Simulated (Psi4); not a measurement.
**One shape, several levels: C2H4O (SMILES C1CO1)**

Wanted: a comparison of 4 runs (HF/3-21G, TPSS/def2-SVP, U-wB97M-D3(BJ)/cc-pVDZ-F12, CCSD/6-31G) of C2H4O. 

Program for the calculation: Psi4 1.11.

1 further run of the same task is left out (set aside as unsound or not needed).

## Step 1: The structure to begin with

The species is C2H4O (7 atoms), meant as a singlet with charge 0. SMILES: `C1CO1`. The coordinates come from a PBE0-D4/def2-TZVP relaxation.

Bond lengths: C1–C2 1.458 Å, C1–O3 1.416 Å, C2–O3 1.416 Å, C1–H4 1.087 Å, C1–H5 1.087 Å, C2–H6 1.087 Å, C2–H7 1.087 Å. Some angles: C1–C2–O3 59.0°, C2–C1–O3 59.0°, C1–O3–C2 62.0°, C1–C2–H6 119.5°, C1–C2–H7 119.5°, O3–C2–H6 115.3°, O3–C2–H7 115.3°, C2–C1–H4 119.5°, C2–C1–H5 119.5°, O3–C1–H4 115.3°.

## Step 2: Energy and gradient at HF/3-21G (run 1)

job.py reads:

```python
import psi4

psi4.set_memory('1600 MB')
psi4.set_num_threads(1)
psi4.core.set_output_file('c2h4o.out', False)

m = psi4.geometry("""
C     -0.604500    -0.272900    -0.303700
C      0.650000     0.164200     0.297000
O     -0.339900     1.100600    -0.086300
H     -0.619200    -0.584700    -1.344900
H     -1.378400    -0.703100     0.326900
H      0.797000     0.054800     1.368500
H      1.556200     0.173200    -0.303300
symmetry c1
""")

psi4.set_options({
    'basis': '3-21G',
    'reference': 'rhf',
    'puream': True,
    'e_convergence': 1e-09,
    'd_convergence': 1e-08,
    'scf_type': 'pk',
})

energy_value = psi4.gradient("scf", molecule=m)
print('gradient / Eh bohr^-1')
print(energy_value.np.round(6))
```

Started as:

```sh
$ python job.py
```

c2h4o.out:

```text
[...]
  Running in c1 symmetry.
[...]
  Nuclear repulsion =   75.707398097894185
[...]
  Multiplicity = 1
[...]
  Nalpha       = 12
  Nbeta        = 12
[...]
    Number of basis functions: 35
[...]
   @RHF iter   1:  -151.96311135539341   -4.42625e-01   6.95309e-03 DIIS/ADIIS
[...]
   @RHF iter  10:  -151.99683989411693   -1.70530e-12   6.01101e-09 DIIS
[...]
    Orbital Energies [Eh]
    ---------------------
    Doubly Occupied:
       1A    -20.469834     2A    -11.232812     3A    -11.232447
       4A     -1.438405     5A     -0.931104     6A     -0.864839
       7A     -0.716788     8A     -0.654671     9A     -0.544770
      10A     -0.541522    11A     -0.447620    12A     -0.443000
[...]
  @RHF Final Energy:  -151.99683989411693
   => Energetics <=
    Nuclear Repulsion Energy =             75.7073980978941847
    One-Electron Energy =                -356.3728541524951652
    Two-Electron Energy =                 128.6686161604840777
    Total Energy =                       -151.9968398941169312
[...]
 Multipole Moments:
 ------------------------------------------------------------------------------------
     Multipole            Electronic (a.u.)      Nuclear  (a.u.)        Total (a.u.)
 ------------------------------------------------------------------------------------
 L = 1.  Multiply by 2.5417464519 to convert [e a0] to [Debye]
 Dipole X            :         -0.4118730            0.7182576            0.3063847
 Dipole Y            :          1.3114714           -2.2872290           -0.9757576
 Dipole Z            :         -0.0942882            0.1643550            0.0700667
 Magnitude           :                                                    1.0251262
[...]
  -Total Gradient:
     Atom            X                  Y                   Z
    ------   -----------------  -----------------  -----------------
       1        0.022881093612     0.039026825226     0.013116788609
       2       -0.040494331389     0.016982429773    -0.017186654805
       3        0.015960595114    -0.050786341734     0.003643560010
       4       -0.000123850334    -0.002251367179    -0.010866504191
       5       -0.008129778833    -0.003515109411     0.006744203438
       6        0.000954595088    -0.000355253280     0.011097133274
       7        0.008951676742     0.000898816605    -0.006548526334
[...]
```

The script printed:

```text
gradient / Eh bohr^-1
[[ 0.022881  0.039027  0.013117]
 [-0.040494  0.016982 -0.017187]
 [ 0.015961 -0.050786  0.003644]
 [-0.000124 -0.002251 -0.010867]
 [-0.00813  -0.003515  0.006744]
 [ 0.000955 -0.000355  0.011097]
 [ 0.008952  0.000899 -0.006549]]
```

Wall time 3.3 s (1 thread of Intel Xeon Platinum 8259CL at 2.50GHz (Skylake/Cascade Lake), shared host); peak memory 0.3 GiB.

## Step 3: The energy at TPSS/def2-SVP (run 2)

run.py reads:

```python
import psi4

psi4.set_memory('1600 MB')
psi4.set_num_threads(1)
psi4.set_output_file('psi4.out', False)

mol = psi4.geometry("""
0 1
C     -0.604500    -0.272900    -0.303700
C      0.650000     0.164200     0.297000
O     -0.339900     1.100600    -0.086300
H     -0.619200    -0.584700    -1.344900
H     -1.378400    -0.703100     0.326900
H      0.797000     0.054800     1.368500
H      1.556200     0.173200    -0.303300
symmetry c1
""")

psi4.set_options({
    'basis': 'def2-SVP',
    'puream': True,
    'e_convergence': 1e-09,
    'd_convergence': 1e-08,
    'scf_type': 'pk',
    'dft_radial_points': 99,
    'dft_spherical_points': 590,
})

e, wfn = psi4.energy("tpss", molecule=mol, return_wfn=True)
psi4.oeprop(wfn, "MAYER_INDICES", "DIPOLE", "WIBERG_LOWDIN_INDICES", title="TPSS")
print(f'total energy {e:.8f} hartree = {e * 27.211386:.5f} eV')
```

Started as:

```sh
$ python run.py
```

psi4.out:

```text
[...]
  Running in c1 symmetry.
[...]
  Nuclear repulsion =   75.707398097894185
[...]
  Multiplicity = 1
[...]
  Nalpha       = 12
  Nbeta        = 12
[...]
    Number of basis functions: 62
[...]
   @RKS iter   1:  -153.50817479025358   -8.12407e-02   9.60155e-03 DIIS/ADIIS
[...]
   @RKS iter  10:  -153.70094129701940   -3.12639e-13   5.02827e-09 DIIS
[...]
    Orbital Energies [Eh]
    ---------------------
    Doubly Occupied:
       1A    -18.897623     2A    -10.049829     3A    -10.049682
       4A     -0.999374     5A     -0.611281     6A     -0.578619
       7A     -0.468851     8A     -0.436307     9A     -0.357716
      10A     -0.347900    11A     -0.275992    12A     -0.223119
[...]
  @RKS Final Energy:  -153.70094129701940
   => Energetics <=
    Nuclear Repulsion Energy =             75.7073980978941847
    One-Electron Energy =                -357.8505162204083376
    Two-Electron Energy =                 149.4023303154284008
    DFT Exchange-Correlation Energy =     -20.9601534899336812
    Empirical Dispersion Energy =           0.0000000000000000
    VV10 Nonlocal Energy =                  0.0000000000000000
    Total Energy =                       -153.7009412970193978
[...]
 Multipole Moments:
 ------------------------------------------------------------------------------------
     Multipole            Electronic (a.u.)      Nuclear  (a.u.)        Total (a.u.)
 ------------------------------------------------------------------------------------
 L = 1.  Multiply by 2.5417464519 to convert [e a0] to [Debye]
 Dipole X            :         -0.5063956            0.7182576            0.2118620
 Dipole Y            :          1.6124644           -2.2872290           -0.6747646
 Dipole Z            :         -0.1159154            0.1643550            0.0484396
 Magnitude           :                                                    0.7089000
[...]
```

The script printed:

```text
total energy -153.70094130 hartree = -4182.41564 eV
```

Run time: 43 s. Hardware: 1 thread of Intel Xeon Platinum 8259CL at 2.50GHz (Skylake/Cascade Lake), shared host; peak memory 1.1 GiB.

## Step 4: The energy at U-wB97M-D3(BJ)/cc-pVDZ-F12 (DKH2) (run 3)

c2h4o.xyz reads:

```xyz
7
C2H4O
C     -0.604500    -0.272900    -0.303700
C      0.650000     0.164200     0.297000
O     -0.339900     1.100600    -0.086300
H     -0.619200    -0.584700    -1.344900
H     -1.378400    -0.703100     0.326900
H      0.797000     0.054800     1.368500
H      1.556200     0.173200    -0.303300
```

job.py reads:

```python
import psi4

psi4.set_memory('1600 MB')
psi4.set_num_threads(1)
psi4.core.set_output_file('c2h4o.out', False)

with open('c2h4o.xyz') as f:
    atoms = ''.join(f.readlines()[2:])
geom = psi4.geometry('0 1\n' + atoms + 'symmetry c1')

psi4.set_options({
    'basis': 'cc-pVDZ-F12',
    'reference': 'uks',
    'scf_type': 'pk',
    'relativistic': 'dkh',
    'dkh_order': 2,
})

e, wfn = psi4.energy('WB97M-D3BJ', return_wfn=True)
print(f'total energy {e:.8f} hartree = {e * 27.211386:.5f} eV')
for k, v in sorted(psi4.core.scalar_variables().items()):
    print(f'{k:45s} {v:18.10f}')
```

Started as:

```sh
$ python job.py
```

c2h4o.out:

```text
[...]
  Running in c1 symmetry.
[...]
  Nuclear repulsion =   75.707398097894185
[...]
  Multiplicity = 1
[...]
  Nalpha       = 12
  Nbeta        = 12
[...]
    Number of basis functions: 126
[...]
   @UKS iter   1:  -153.84243093909140   -3.38930e-01   3.88684e-03 DIIS/ADIIS
[...]
   @UKS iter   7:  -153.95453233620287   -3.85896e-07   6.89642e-07 DIIS
[...]
   @S^2 Observed:                2.131628207E-14
[...]
    Orbital Energies [Eh]
    ---------------------
    Alpha Occupied:
       1A    -19.365884     2A    -10.405487     3A    -10.405181
       4A     -1.218834     5A     -0.804414     6A     -0.757898
       7A     -0.631971     8A     -0.597678     9A     -0.508547
      10A     -0.489027    11A     -0.422838    12A     -0.384416
    Alpha Virtual:
      13A      0.033332    14A      0.037509    15A      0.048676
      16A      0.051888    17A      0.078892    18A      0.082762
      19A      0.088250    20A      0.157185    21A      0.164408
      22A      0.180494    23A      0.195410    24A      0.220134
      25A      0.224342    26A      0.239998    27A      0.245988
[...]
  @UKS Final Energy:  -153.95453233620287
   => Energetics <=
    Nuclear Repulsion Energy =             75.7073980978941847
    One-Electron Energy =                -358.0213723800943626
    Two-Electron Energy =                 143.1395452939203210
    DFT Exchange-Correlation Energy =     -14.7748799964359083
    Empirical Dispersion Energy =          -0.0052233514870768
    VV10 Nonlocal Energy =                  0.0000000000000000
    Total Energy =                       -153.9545323362028739
[...]
 Multipole Moments:
 ------------------------------------------------------------------------------------
     Multipole            Electronic (a.u.)      Nuclear  (a.u.)        Total (a.u.)
 ------------------------------------------------------------------------------------
 L = 1.  Multiply by 2.5417464519 to convert [e a0] to [Debye]
 Dipole X            :         -0.4937397            0.7182576            0.2245179
 Dipole Y            :          1.5721661           -2.2872290           -0.7150629
 Dipole Z            :         -0.1130140            0.1643550            0.0513409
 Magnitude           :                                                    0.7512384
[...]
```

The script printed:

```text
total energy -153.95453234 hartree = -4189.31621 eV
CURRENT ENERGY                                   -153.9545323362
CURRENT REFERENCE ENERGY                         -153.9545323362
DD SOLVATION ENERGY                                 0.0000000000
DFT FUNCTIONAL TOTAL ENERGY                      -153.9493089847
DFT TOTAL ENERGY                                 -153.9545323362
DFT VV10 ENERGY                                     0.0000000000
DFT XC ENERGY                                     -14.7748799964
DISPERSION CORRECTION ENERGY                       -0.0052233515
GRID ELECTRONS ALPHA                               12.0000045291
GRID ELECTRONS BETA                                12.0000045291
GRID ELECTRONS TOTAL                               24.0000090582
NUCLEAR REPULSION ENERGY                           75.7073980979
ONE-ELECTRON ENERGY                              -358.0213723801
PCM POLARIZATION ENERGY                             0.0000000000
PE ENERGY                                           0.0000000000
SCF ITERATION ENERGY                             -153.9545323362
SCF ITERATIONS                                      7.0000000000
SCF TOTAL ENERGY                                 -153.9545323362
TWO-ELECTRON ENERGY                               143.1395452939
WB97M-D3BJ DISPERSION CORRECTION ENERGY            -0.0052233515
XC GRID RADIAL POINTS                              75.0000000000
XC GRID SPHERICAL POINTS                          302.0000000000
XC GRID TOTAL POINTS                           152837.0000000000
```

Run time: 66 s. Hardware: 1 thread of Intel Xeon Platinum 8259CL at 2.50GHz (Skylake/Cascade Lake), shared host; peak memory 1.1 GiB.

## Step 5: A single-point energy at CCSD/6-31G (run 4)

c2h4o_ase.py reads:

```python
import numpy as np
from ase.calculators.psi4 import Psi4
from ase import Atoms

atoms = Atoms(['C', 'C', 'O', 'H', 'H', 'H', 'H'], positions=[
    [-0.604500, -0.272900, -0.303700],
    [0.650000, 0.164200, 0.297000],
    [-0.339900, 1.100600, -0.086300],
    [-0.619200, -0.584700, -1.344900],
    [-1.378400, -0.703100, 0.326900],
    [0.797000, 0.054800, 1.368500],
    [1.556200, 0.173200, -0.303300],
])
calc = Psi4(atoms=atoms, method='ccsd', basis='6-31G', memory='1600MB', num_threads=1, charge=0, multiplicity=1, label='calc', reference='rhf')
calc.psi4.set_options({'puream': True, 'e_convergence': 1e-09, 'd_convergence': 1e-08, 'scf_type': 'pk', 'num_frozen_docc': 3})
atoms.calc = calc

print(f'energy: {atoms.get_potential_energy():.6f} eV')
```

Started as:

```sh
$ python c2h4o_ase.py
```

calc.dat:

```text
[...]
  Running in c1 symmetry.
[...]
  Nuclear repulsion =   75.707398097894185
[...]
  Multiplicity = 1
[...]
  Nalpha       = 12
  Nbeta        = 12
[...]
    Number of basis functions: 35
[...]
   @RHF iter   1:  -152.74100927046734   -3.65029e-01   7.64987e-03 ADIIS/DIIS
[...]
   @RHF iter  10:  -152.78188832760802   -1.70530e-12   4.30462e-09 DIIS
[...]
    Orbital Energies [Eh]
    ---------------------
    Doubly Occupied:
       1A    -20.578536     2A    -11.293103     3A    -11.292313
       4A     -1.444147     5A     -0.937012     6A     -0.870638
       7A     -0.718311     8A     -0.659765     9A     -0.547801
      10A     -0.546779    11A     -0.450771    12A     -0.450662
[...]
  @RHF Final Energy:  -152.78188832760802
   => Energetics <=
    Nuclear Repulsion Energy =             75.7073980978941847
    One-Electron Energy =                -357.3988982763864328
    Two-Electron Energy =                 128.9096118508842039
    Total Energy =                       -152.7818883276080157
[...]
 Multipole Moments:
 ------------------------------------------------------------------------------------
     Multipole            Electronic (a.u.)      Nuclear  (a.u.)        Total (a.u.)
 ------------------------------------------------------------------------------------
 L = 1.  Multiply by 2.5417464519 to convert [e a0] to [Debye]
 Dipole X            :         -0.3881159            0.7182576            0.3301417
 Dipole Y            :          1.2358150           -2.2872290           -1.0514140
 Dipole Z            :         -0.0888531            0.1643550            0.0755019
 Magnitude           :                                                    1.1046110
[...]
      * MP2 total energy                      = -153.084069923818703
[...]
      * CCSD total energy                     = -153.107619039992301
```

Standard output:

```text
energy: -4166.270525 eV
```

Run time: 4.5 s. Hardware: 1 thread of Intel Xeon Platinum 8259CL at 2.50GHz (Skylake/Cascade Lake), shared host; peak memory 0.3 GiB.

## Step 6: All runs side by side

```tsv
run	level	task	integration grid	energy (Eh)	dipole moment (D)	HOMO energy (eV)	LUMO energy (eV)	wall time
1	HF/3-21G	gradient	–	-151.996840	2.61	-12.05	7.45	3.3 s
2	TPSS/def2-SVP	energy	99 radial × 590 angular	-153.700941	1.80	-6.07	1.69	43 s
3	U-wB97M-D3(BJ)/cc-pVDZ-F12 (DKH2)	energy	75 radial × 302 angular	-153.954532	1.91	-10.46	0.91	66 s
4	CCSD/6-31G	energy	–	-153.107619	–	-12.26	6.57	4.5 s
```

## Step 7: Results

```
                                          quantity          value
                               run 4: total energy  -153.10762 Eh
        run 4: HOMO energy (Hartree–Fock orbitals)      -12.26 eV
        run 4: LUMO energy (Hartree–Fock orbitals)        6.57 eV
      run 4: HOMO–LUMO gap (Hartree–Fock orbitals)       18.84 eV
run 4: correlation energy (3 core orbitals frozen)     -325.7 mEh
                              run 4: T1 diagnostic          0.010
```

**Reading.** Over runs 1, 2, 3 the dipole moment (its size) runs from 1.80 D (TPSS/def2-SVP) to 2.61 D (HF/3-21G). The two ends differ in method and basis. Over runs 1, 2, 3 the HOMO–LUMO gap runs from 7.76 eV (TPSS/def2-SVP) to 19.50 eV (HF/3-21G). Totals of different functionals can't be ranked against each other. All runs together took 1.9 min, the longest 66 s.
